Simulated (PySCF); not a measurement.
C5H5O (charge +1).
Structure used (GFN2-xTB), in Å, numbered top down from 1:
```
atom  x, y, z in Å
C1    -0.3853    1.1267    0.0599
C2    -1.2921    0.0669    0.0424
C3    -0.7885   -1.2157   -0.0318
O4     0.4972   -1.4498   -0.0837
C5     1.3687   -0.4749   -0.0673
C6     0.9802    0.8473    0.0039
H7    -0.7349    2.1473    0.1162
H8    -2.3574    0.2329    0.0854
H9    -1.4031   -2.1088   -0.0522
H10    2.4013   -0.8023   -0.1142
H11    1.7194    1.6331    0.0153
```

The closed-shell ground state was solved at several levels (PySCF, density fitting, gas phase, non-relativistic).

| level | basis functions | HOMO (eV) | LUMO (eV) | gap (eV) |
| --- | --- | --- | --- | --- |
| B3LYP/pcJ-1 | 212 | -13.87 | -8.25 | 5.62 |
| CAM-B3LYP/def2-SVPD | 163 | -15.27 | -6.93 | 8.34 |
| PBE0/pcSseg-1 | 127 | -14.11 | -8.08 | 6.03 |

Task: Estimate the row for PBE0/def2-SVPD, a basis of 163 functions; the other rows only guide the guess.

Result: HOMO -14.05 eV, LUMO -8.05 eV, gap 6.00 eV.

Task: Over all these levels, which gives the widest orbital gap and which the narrowest?

Result: CAM-B3LYP/def2-SVPD (range-separated hybrid) has the widest, 8.34 eV, and B3LYP/pcJ-1 (global hybrid, 20 % exact exchange) the narrowest, 5.62 eV. Functional and basis both differ between the two, so the spread mixes both effects.

Wall time of the runs with 11 atoms in the input: PBE0/pcSseg-1 NMR shielding, 9.2 s; TDDFT PBE0/def2-SVPD, 13 s; TDDFT CAM-B3LYP/def2-SVPD, 15 s; B3LYP/pcJ-1 indirect spin-spin coupling, 23 s. They ran on one thread of Arm Neoverse V1 (where recorded). Each time covers all that its run computed. Some hosts were shared, so the times are rough.
